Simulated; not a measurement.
Input (CCSD(T,core; 1s of Na to Cl frozen)/cc-pwCVTZ):

Input:
```yaml
crystal:
  periodic: [false, false, false]
  atoms:
    - {symbol: B, position_ang: [-0.12810609, -0.40560462, -0.23822049]}
    - {symbol: Cl, position_ang: [1.71467412, -0.21731930, -0.45425558]}
    - {symbol: Cl, position_ang: [-0.60316472, -0.66066942, 1.54705895]}
    - {symbol: Cl, position_ang: [-1.07383114, 0.99728420, -1.02273852]}
basis:
  gaussian:
    orbitals: cc-pwCVTZ.json
total_charge: -1
magnetization: {spin_polarized: true, initial_magnetization: 1}
correlation: {method: ccsd_t, frozen_orbitals: {B: 0, Cl: 1}}
```

From its output:

```
integrals: 1.77 GiB planned
1323 factors; integrals over basis functions are off by at most 3.6e-4 eV
mean field: 1.04 GiB planned
mean field evaluation 1: about -38185.7940 eV, gradient 1.5e1 eV
mean field evaluation 2: about -38185.8019 eV, gradient 1.5e1 eV
mean field evaluation 4: about -38187.7323 eV, gradient 2.7e0 eV
mean field evaluation 8: about -38187.8952 eV, gradient 2.5e-1 eV
mean field evaluation 16: about -38187.8572 eV, gradient 1.0e0 eV
mean field evaluation 32: about -38182.3673 eV, gradient 3.3e-1 eV
mean field -38187.89703424 eV, -1403.3793313219 hartree, gradient 8.8e-6 eV, S^2 0.755579; 0 other end points of the search recorded, 0 dependent functions left out
3 core orbitals not correlated
reference -38187.89703424 eV, -1403.3793313219 hartree; 26, 25 occupied and 191, 192 virtual orbitals, 1323 factors
Unfinished report: …
Error: with its amplitudes the run needs 3.72 GiB of memory by its plan, which may be too low or too high, and 2.50 GiB are given
```

The run crashed.
